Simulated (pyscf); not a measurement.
Optimised with ωB97X-D3(BJ)/def2-SVP in PySCF. MP2 and CC: frozen core, UHF for open shells. ΔMP2 is the change of the MP2 total energy from the triple- to the quadruple-zeta basis.

Task: Estimate the classical barrier height and the reaction energy of •HC=N–CH₃ -> hydrogen cyanide (HC≡N) + methyl (CH₃•) at CCSD(T)/def2-TZVPP + ΔMP2(QZVPP). The step runs on the doublet surface, breaks C–N and forms none; take the reactant's lowest minimum found as zero.

Result: ΔE‡ = 97.9 kJ/mol, ΔE = +20.8 kJ/mol. Zero-point energy shifts the barrier by -14.5 kJ/mol. It is a bond scission, with an imaginary mode of 681i cm⁻¹. On the reactant side the descent ends in the cis isomer (H and CH₃ on the same side of C=N; no frequency run), 18.8 kJ/mol over the lowest minimum found, which is the trans isomer, and 90.6 kJ/mol under the saddle at ωB97X-D3(BJ)/def2-TZVP. At ωB97X-D3(BJ)/def2-TZVP the barrier from the zero used here is 109.4 kJ/mol. One saddle was located, with H and CH₃ cis; it need not be the lowest between these sides, and no trans saddle is given here. The CCSD(T) − MP2 part came from the unnamed code, without density fitting, on the same reference. A UHF reference is spin-contaminated (<S²> up to 1.00), which harms MP2 most.
